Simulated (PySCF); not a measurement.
Peak assignment

Bonds (- single, = double, # triple, : aromatic): C1-C2, C2-C3, C2-C4, C2-N5. C1 carries H6, H7, H8; C3 carries H9, H10, H11; C4 carries H12, H13, H14; N5 carries H15, H16.

[PySCF 2.14.0 with density-fitted response routines: shielding tensors at PBE0/pcSseg-1 (GIAO); coordinates at the GFN2-xTB level; a single conformation; in vacuum; averaged over atoms made equivalent by symmetry, fast rotation or ring inversion; relativity neglected]

References, each an isolated molecule treated in the same way: 13C and 1H against TMS.

(1) Assign these signals to the numbered atoms. 13C{1H} NMR (computed): δ 49.0 (C), 34.4 (CH3).

(2) Assign these signals to the numbered atoms. 1H NMR (600 MHz, computed): δ 1.14 (s, 9H), 0.62 (br s, 2H).

## Answers

(1) 
| δ (ppm) | atoms | environment | reason |
| --- | --- | --- | --- |
| 49.0 | C2 | fully substituted sp3 carbon bonded to N | the inductive effect lowers its shielding |
| 34.4 | C1/C3/C4 | methyl carbon | aliphatic region, no heteroatom directly attached |

(2) 
```tsv
δ (ppm)	atoms	environment	reason
1.14	H6/H7/H8/H9/H10/H11/H12/H13/H14	hydrogen on a methyl carbon	–
0.62	H15/H16	hydrogen on an amine nitrogen	labile proton, position sensitive to the medium
```

The OH or NH signal is concentration- and solvent-dependent in practice; the value given is the gas-phase one. Shifts are as computed. Against solution values, carbons near 30 ppm lie about +3 ppm off and those near 130 ppm about +5 ppm. Of 246 compounds with measured shifts, 49 miss one by over three times the rms of a fit or turn the order of signals round; such compounds aren't used in these exercises.

The PBE0/pcSseg-1 NMR shielding run behind this (16 atoms in its input) took 9.5 s (wall time) on one thread (processor not recorded).
